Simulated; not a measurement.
Reaction (formal exchange of groups at a C–S bond): `COCCS` + `CF` → `COCCCF` + H₂S

Calculated with an electronic-structure code (gas phase, PBE0-D4/def2-TZVP geometries, no zero-point term in ΔE). CBS: MP2 limit from def2 TZ/QZ plus the TZ coupled-cluster correction, frozen cores. This one scheme is used for every species. DFT in def2-TZVPP. HSE06 is defined as in plane-wave codes. One conformer a species, not always the lowest.

```csv
level,ΔE (kJ/mol),difference from CCSD(T)/CBS
PBE0-D4,-20.6,1.2
HSE06-D4,-20.4,1.4
CAM-B3LYP-D4,-24.3,-2.5
ωB97X-V,-23.4,-1.6
B2PLYP,-21.6,0.2
revPBE,-17.9,3.9
RPA@PBE/def2-TZVPP,-24.6,-2.8
CCSD/def2-SVP,-33.7,-11.9
CCSD(T)/def2-TZVPP,-24.5,-2.7
MP2/CBS(def2),-17.9,3.9
CCSD(T)/CBS,-21.8,0
```

Largest T1 diagnostic among the species: 0.010.

From BLYP to BHLYP (50 % exact exchange), in def2-TZVPP and without D4, ΔE moves by −4.6 kJ/mol. At CCSD(T), def2-SVP lies −11.0 kJ/mol from the extrapolated value and def2-TZVPP −2.7 kJ/mol. Leaving LDA and LC-ωPBE aside and taking each functional with its dispersion term where it has one, the values, not all of them listed here, spread over 8.2 kJ/mol, from CAM-B3LYP-D4 to revPBE-D4. LDA lies −6.3 kJ/mol from PBE without D4.

CCSD(T)/CBS has its own doubt, a few kJ/mol and more with outer-core shells, so smaller differences from it don't rank the levels.

Wall times of runs on species here (3 to 15 atoms): HSE06-D4/def2-TZVPP single point, 0.65 s on 2 threads; PBE0-D4/def2-TZVP vibrational analysis (4 runs), 2.9 s to 2.4 min each on 2 to 8 threads. They ran on Arm Neoverse V2 or Intel Xeon 6975P-C (where recorded). Some hosts were shared with other jobs. The program was a development build.
